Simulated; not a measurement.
Basis-set extrapolation for `CC(=O)CC=O` (PBE0-D4/def2-TZVP geometry, frozen core). Multiplicity 1, RHF reference.

|  | def2-TZVPP | def2-QZVPP |
| --- | --- | --- |
| HF | -304.804939 | -304.818732 |
| MP2 correlation | -1.108570 | -1.187258 |
| CCSD(T) correlation | -1.188120 | not run |

Energies in hartree. Use E(X) = E(∞) + A·exp(−7.88·√X) for Hartree–Fock and E(X) = E(∞) + B·X^(−2.97) for correlation, with X = 3 and 4, and add CCSD(T) minus MP2 of the smaller set to the MP2 limit.

What is the CCSD(T) energy at the basis-set limit?

HF limit: -304.818732 + (-0.013793) × 0.13774 = -304.82063. MP2 limit: -1.187258 + (-0.078688) × 0.74074 = -1.24555. Higher-order term: -1.188120 − (-1.108570) = -0.07955. Total: -306.14573 hartree, 95.8 kcal/mol below CCSD(T)/def2-TZVPP.

Wall-clock times of runs on this molecule (12 atoms): PBE0-D4/def2-TZVPP single point, 1.6 s; CCSD(T)/def2-TZVPP single point, 61 s. They ran on 4 threads of Intel Xeon 6975P-C. The hosts were shared, so the times are rough. The program was a development build.
